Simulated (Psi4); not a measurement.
## Nuclear repulsion and electron count by hand

System: H3Si, charge -1, singlet, at the geometry of the source list (a gas-phase anion, which may not be bound at this level). Level: HF/aug-cc-pVDZ in Psi4. Sums are taken with unrounded values, so a last digit can differ.

Coordinates (Å):

```
atom         x         y         z
----  --------  --------  --------
Si1    0.21403   0.21403   0.21403
H2    -0.64210  -0.64210   1.07017
H3    -0.64210   1.07017  -0.64210
H4     1.07017  -0.64210  -0.64210
```

### Question
Work out the nuclear repulsion energy and the numbers of alpha and beta electrons.

### Answer
In atomic units each pair adds Z_i Z_j / r_ij, with r in bohr (1 bohr = 0.529177 Å).
| pair | r (Å) | r (bohr) | Z_i Z_j | term (Eh) |
|---|---|---|---|---|
| Si1-H2 | 1.4829 | 2.8022 | 14 | 4.9960 |
| Si1-H3 | 1.4829 | 2.8022 | 14 | 4.9960 |
| Si1-H4 | 1.4829 | 2.8022 | 14 | 4.9960 |
| H2-H3 | 2.4215 | 4.5760 | 1 | 0.2185 |
| H2-H4 | 2.4215 | 4.5760 | 1 | 0.2185 |
| H3-H4 | 2.4215 | 4.5760 | 1 | 0.2185 |
The sum is 15.6437 Eh; Psi4 gives 15.6437 Eh. The atomic numbers add up to 17, so at charge -1 there are 18 electrons; multiplicity 1 means 0 unpaired, so 9 alpha and 9 beta.
